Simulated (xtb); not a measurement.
HLi, charge -1, doublet, at the geometry of the source list (GFN-xTB shapes and energies of metal compounds can be far from the true ones) (a state made from the parent by changing its charge; the spin is typed, not shown lowest).

Here is a job for xtb.
```
$ xtb mol.xyz --gfn 0 --chrg -1 --uhf 1 --etemp 10 --json

# file mol.xyz
2

Li     0.38270000     0.11610000    -0.55960000
H     -0.38270000    -0.11610000     0.55960000
```

Q: What does this run give for the partial charges in atom order, total energy (a free energy at this electronic temperature)?

A: 
```json
{
  "partial_charges_in_atom_order": "Li1 0.00, H2 -1.00",
  "total energy (a free energy at this electronic temperature)": "-2.0085 Eh"
}
```
